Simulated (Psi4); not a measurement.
# BH (SMILES [BH]): TPSS/cc-pCVDZ (density fitting)

Aim: the harmonic vibrations of BH. The job is set up through a Python script.

The calculation is run with Psi4 1.11.

**1. The system as given**

BH: 2 atoms, total charge 0, spin state singlet. SMILES: `[BH]`. The bond length is the measured one.

Bond lengths: B1–H2 1.232 Å.

**2. Vibrational wavenumbers at TPSS/cc-pCVDZ (density fitting)**

Input file bh.xyz:

```xyz
2
BH
B      0.000000     0.000000     0.000000
H      0.000000     0.000000     1.232400
```

Input file run.py:

```python
import psi4

psi4.set_memory('1600 MB')
psi4.set_num_threads(1)
psi4.set_output_file('run.log', False)

with open('bh.xyz') as f:
    atoms = ''.join(f.readlines()[2:])
mol = psi4.geometry('0 1\n' + atoms + '')

psi4.set_options({
    'scf_type': 'mem_df',
    'scf_initial_accelerator': 'adiis',
    'diis_max_vecs': 8,
    'rotational_symmetry_number': 1,
})

e = psi4.frequency("tpss/cc-pCVDZ", molecule=mol)
print(f'total energy {e:.8f} hartree = {e * 27.211386:.5f} eV')
```

Launch:

```sh
$ python run.py
```

run.log:

```text
[...]
  Running in c2v symmetry.
[...]
  Nuclear repulsion =    2.142151452736429
[...]
  Multiplicity = 1
[...]
  Nalpha       = 3
  Nbeta        = 3
[...]
    Number of basis functions: 23
[...]
   @DF-RKS iter   1:   -25.28555121052153   -3.55095e-01   8.10894e-03 ADIIS/DIIS
[...]
  Running in cs symmetry.
[...]
   @DF-RKS iter   7:   -25.29772852020821   -4.29701e-11   9.62811e-09 DIIS
[...]
    Orbital Energies [Eh]
    ---------------------
    Doubly Occupied:
       1Ap    -6.683022     2Ap    -0.446888     3Ap    -0.204569
    Virtual:
       1App   -0.111166     4Ap    -0.111166     5Ap     0.121705
       6Ap     0.245562     7Ap     0.294194     2App    0.294194
       8Ap     0.339023     9Ap     0.583525    10Ap     0.649947
       3App    0.649947    11Ap     0.679353     4App    0.679353
      12Ap     1.135523    13Ap     1.589540     5App    1.589540
      14Ap     2.158953    15Ap    12.441898    16Ap    14.622006
       6App   14.622006    17Ap    15.067714
[...]
  @DF-RKS Final Energy:   -25.29772852020821
   => Energetics <=
    Nuclear Repulsion Energy =              2.1469323668764195
    One-Electron Energy =                 -37.2468663719254280
    Two-Electron Energy =                  14.1145230915609083
    DFT Exchange-Correlation Energy =      -4.3123176067201072
    Empirical Dispersion Energy =           0.0000000000000000
    VV10 Nonlocal Energy =                  0.0000000000000000
    Total Energy =                        -25.2977285202082065
[...]
 Multipole Moments:
 ------------------------------------------------------------------------------------
     Multipole            Electronic (a.u.)      Nuclear  (a.u.)        Total (a.u.)
 ------------------------------------------------------------------------------------
 L = 1.  Multiply by 2.5417464519 to convert [e a0] to [Debye]
 Dipole X            :          0.0000000            0.0000000            0.0000000
 Dipole Y            :         -0.0012331            0.0025851            0.0013520
 Dipole Z            :         -0.5518992            1.1570103            0.6051111
 Magnitude           :                                                    0.6051126
[...]
  -Total Gradient:
     Atom            X                  Y                   Z
    ------   -----------------  -----------------  -----------------
       1        0.000000000000     0.000018078205     0.008091108011
       2        0.000000000000    -0.000018076880    -0.008090514860
[...]
  ==> Harmonic Vibrational Analysis <==
[...]
  Freq [cm^-1]                2463.5679
[...]
  IR activ [km/mol]            390.3822
[...]
  Total E_0, Enthalpy at 0 [K]                                                          -25.29211605 [Eh]
[...]
  Total H, Enthalpy at  298.15 [K]                                                      -25.28881133 [Eh]
[...]
  Total G, Gibbs energy at  298.15 [K]                                                  -25.30831425 [Eh]
[...]
```

On the terminal:

```text
total energy -25.29772847 hartree = -688.38625 eV
```

Run time: 17 s. Hardware: 1 thread of Intel Xeon Platinum 8259CL at 2.50GHz (Skylake/Cascade Lake), shared host; peak memory 0.29 GiB.

**3. Summary of results**

At TPSS/cc-pCVDZ (density fitting):

```
                                                 quantity             value
                                             total energy      -25.29773 Eh
                                            dipole moment            1.54 D
                                      harmonic wavenumber         2464 cm⁻¹
                                        zero-point energy       14.7 kJ/mol
ideal-gas entropy at 298.15 K (symmetry number 1 as used)  41.0 cal/(mol K)
```

What this shows: The one mode is real. The vibrations are taken at a shape not relaxed at this level, so they aren't the harmonic values of a minimum.
